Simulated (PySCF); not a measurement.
Gas-phase reaction: 2 CHF3 + C4H6 (butadiene) ⇌ 4 CHF + CH3CHF2

Method: PySCF energies (xtb for GFN2) plus ideal-gas RRHO corrections (1 bar). † marks an energy on the PBE0/def2-TZVP geometry and frequencies; other levels use their own. MP2 and CCSD(T) freeze the core. All species are closed-shell singlets. CHF: computed as isolated molecules; such fragments, hydroxides, amides, oligomers or adducts are transient or little studied in the gas. MP2 isn't extrapolated to the basis-set limit. CCSD(T) isn't extrapolated to the basis-set limit.

```
level                ΔH°(298 K), kJ
-------------------  --------------
CCSD(T)/def2-SVP†              1376
CCSD(T)/def2-TZVPP†               …
GFN2-xTB                       1409
MP2/def2-TZVPP†                   …
LDA/def2-TZVP†                 1576
```

Question: What belongs in the gaps?

Answer: 
- CCSD(T)/def2-TZVPP†, ΔH°(298 K), kJ: 1350
- MP2/def2-TZVPP†, ΔH°(298 K), kJ: 1452
